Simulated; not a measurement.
Input file:

```yaml
crystal:
  periodic: [false, false, false]
  atoms:
    - {symbol: B, position_ang: [0.000000, 0.000000, 0.115089]}
    - {symbol: B, position_ang: [0.000000, 0.000000, -1.407623]}
    - {symbol: H, position_ang: [0.000000, 0.000000, 1.292533]}
basis:
  gaussian: {orbitals: 6-31G}
magnetization: {spin_polarized: false, initial_magnetization: 1}
correlation: {method: fic_mrcisd_q_relaxed, electrons: outside_noble_gas, active_space: {window: {electrons: 3, orbitals: 8}}}
```

```sh
$ dft run in.yaml --threads 1 --pin off --events-out ev --progress --plain --max-ram 2393MiB
```

Log:

```
284 factors; integrals over basis functions are off by at most 2.3e-4 eV
mean field evaluation 1: about -1351.2864 eV, gradient 1.1e1 eV
mean field evaluation 2: about -1351.2883 eV, gradient 1.1e1 eV
mean field evaluation 4: about -1352.0998 eV, gradient 1.2e0 eV
mean field evaluation 8: about -1352.1251 eV, gradient 8.8e-5 eV
mean field evaluation 16: about -1350.6163 eV, gradient 8.4e-2 eV
mean field evaluation 32: about -1350.3272 eV, gradient 6.5e0 eV
mean field evaluation 64: about -1352.1251 eV, gradient 1.8e-6 eV
mean field evaluation 96: about -1352.5798 eV, gradient 1.0e-1 eV
mean field -1352.57990609 eV, -49.7063947371 hartree, gradient 1.9e-6 eV, S^2 0.750000; 7 other end points of the search recorded, 0 dependent functions left out
reference -1352.57990609 eV, -49.7063947371 hartree; 6, 5 occupied and 14, 15 virtual orbitals, 284 factors
state -1353.80507326 eV, -49.7514188004 hartree
contracted CI cycle   1: correlation -0.00000000 eV, -0.0000000000 hartree, residual 9.16e0 eV
contracted CI cycle   2: correlation -1.70318653 eV, -0.0625909505 hartree, residual 1.73e0 eV
...
contracted CI cycle   3: correlation -1.77520644 eV, -0.0652376334 hartree, residual 7.06e-1 eV
contracted CI cycle   4: correlation -1.78824220 eV, -0.0657166886 hartree, residual 2.61e-1 eV
contracted CI cycle   5: correlation -1.79012439 eV, -0.0657858580 hartree, residual 1.10e-1 eV
contracted CI cycle   6: correlation -1.79043521 eV, -0.0657972803 hartree, residual 4.89e-2 eV
contracted CI cycle   7: correlation -1.79050179 eV, -0.0657997271 hartree, residual 1.80e-2 eV
contracted CI cycle   8: correlation -1.79051381 eV, -0.0658001690 hartree, residual 1.02e-2 eV
contracted CI cycle   9: correlation -1.79051949 eV, -0.0658003777 hartree, residual 9.16e-3 eV
contracted CI cycle  10: correlation -1.79052188 eV, -0.0658004653 hartree, residual 5.07e-3 eV
contracted CI cycle  11: correlation -1.79052266 eV, -0.0658004941 hartree, residual 2.24e-3 eV
contracted CI cycle  12: correlation -1.79052278 eV, -0.0658004984 hartree, residual 8.46e-4 eV
state -1353.79947316 eV, -49.7512130005 hartree; corrected -1355.67489481 eV, -49.8201334750 hartree
state -1353.79947316 eV, -49.7512130005 hartree; corrected -1355.67489481 eV, -49.8201334750 hartree
WARN: the results are in doubt because another end's mean lies 0.006 eV lower, and its corrected mean 0.001 eV higher
Total energy: -1355.67489481 eV, -49.8201334750 hartree
In doubt: another end's mean lies 0.006 eV lower, and its corrected mean 0.001 eV higher
```

Ran on 1 thread of Arm Neoverse V2, shared host: 4.9 s wall, 0.28 GiB peak host memory.
